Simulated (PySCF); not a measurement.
A mixed set of molecules. The calculation used TDDFT CAM-B3LYP/def2-SVPD, vertical, gas phase, core orbitals frozen in the response in PySCF 2.14.0, density-fitted response routines. Geometries: PBE0-D3(BJ)/def2-SVP; one conformer of each isolated species. Triplets are in the Tamm–Dancoff approximation. Relativistic effects are left out although some hold elements past zinc.

Question: Rank by computed lowest singlet excitation energy, lowest first.
A. `c1cnoc1` (C3H3NO)
B. `CC(=O)C#N` (C3H3NO)
C. `C=C/C=C\C(F)(F)C(F)(F)F` (C6H5F5)
D. `[H][Ge]([H])([C](C)(C)C)[C](C)(C)C` (C8H20Ge)
E. `FC(F)([C@H](C=C)CC)F` (C6H9F3)
F. `Nc1cccc(F)c1` (C6H6FN)
G. `CNC` (C2H7N)
H. `C[C@H]1C=COC(OCF)=C1` (C7H9FO2)

Answer: B (4.10 eV), F (4.96 eV), H (5.30 eV), C (5.69 eV), G (5.90 eV), A (6.58 eV), D (6.97 eV), E (7.46 eV).

```json
{"SMILES": "CC(=O)C#N", "S1 (eV)": "4.10", "first f ≥ 0.01 (nm)": "181", "T1 (eV)": "3.51", "f (S1)": "0.000", "α (au)": "42.8", "S1 mainly": "H→L (97%)"}
{"SMILES": "Nc1cccc(F)c1", "S1 (eV)": "4.96", "first f ≥ 0.01 (nm)": "250", "T1 (eV)": "3.90", "f (S1)": "0.037", "α (au)": "78.8", "S1 mainly": "H→L (80%)"}
{"SMILES": "C[C@H]1C=COC(OCF)=C1", "S1 (eV)": "5.30", "first f ≥ 0.01 (nm)": "208", "T1 (eV)": "3.91", "f (S1)": "0.008", "α (au)": "90.6", "S1 mainly": "H→L (95%)"}
{"SMILES": "C=C/C=C\\C(F)(F)C(F)(F)F", "S1 (eV)": "5.69", "first f ≥ 0.01 (nm)": "218", "T1 (eV)": "3.08", "f (S1)": "0.718", "α (au)": "82.0", "S1 mainly": "H→L (98%)"}
{"SMILES": "CNC", "S1 (eV)": "5.90", "first f ≥ 0.01 (nm)": "176", "T1 (eV)": "5.67", "f (S1)": "0.002", "α (au)": "37.4", "S1 mainly": "H→L (88%)"}
{"SMILES": "c1cnoc1", "S1 (eV)": "6.58", "first f ≥ 0.01 (nm)": "187", "T1 (eV)": "4.34", "f (S1)": "0.005", "α (au)": "41.8", "S1 mainly": "H-2→L (95%)"}
{"SMILES": "[H][Ge]([H])([C](C)(C)C)[C](C)(C)C", "S1 (eV)": "6.97", "first f ≥ 0.01 (nm)": "178", "T1 (eV)": "6.83", "f (S1)": "0.014", "α (au)": "130.4", "S1 mainly": "H→L (88%)"}
{"SMILES": "C=C[C@H](CC)C(F)(F)F", "S1 (eV)": "7.46", "first f ≥ 0.01 (nm)": "166", "T1 (eV)": "–", "f (S1)": "0.407", "α (au)": "75.3", "S1 mainly": "H→L (95%)"}
```

H and L stand for HOMO and LUMO; a dash means that no computed state gives the value.

- `CC(=O)C#N`: Löwdin shares by element: HOMO oxygen 66%, carbon 28%; LUMO carbon 44% or more, oxygen 29%, nitrogen 17%.
- `Nc1cccc(F)c1`: Löwdin shares by element: HOMO carbon 46% or more, nitrogen 24% (atoms not listed hold the other 30%); LUMO carbon 66% or more (atoms not listed hold the other 34%).
- `C[C@H]1C=COC(OCF)=C1`: Löwdin shares by element: HOMO carbon 48% or more, oxygen 17% or more (atoms not listed hold the other 35%); LUMO carbon 64% or more (atoms not listed hold the other 36%).
- `C=C/C=C\C(F)(F)C(F)(F)F`: Löwdin shares by element: HOMO carbon 85% or more; LUMO carbon 78% or more (atoms not listed hold the other 22%).
- `CNC`: Löwdin shares by element: HOMO nitrogen 59%, carbon 21%, hydrogen 5% or more; LUMO carbon 49%, hydrogen 16% or more (atoms not listed hold the other 35%).
- `c1cnoc1`: Löwdin shares by element: HOMO carbon 55% or more, nitrogen 25%, oxygen 8%; LUMO carbon 39% or more, nitrogen 22%, oxygen 18% (atoms not listed hold the other 21%).
- `[H][Ge]([H])([C](C)(C)C)[C](C)(C)C`: Löwdin shares by element: HOMO carbon 45% or more, germanium 19% (atoms not listed hold the other 36%); LUMO germanium 19%, carbon 16% or more (atoms not listed hold the other 65%).
- `C=C[C@H](CC)C(F)(F)F`: Löwdin shares by element: HOMO carbon 80% or more (atoms not listed hold the other 20%); LUMO carbon 64% or more, hydrogen 13% or more (atoms not listed hold the other 23%).

Timing: 8 timed runs behind this (TDDFT CAM-B3LYP/def2-SVPD; inputs of 8 to 29 atoms) took 12 s to 3.5 min of wall time each (median 64 s), on 1 to 2 threads of various AMD EPYC, Arm Neoverse and Intel Xeon processors (where recorded). Some hosts were shared with other jobs, which can slow a run.
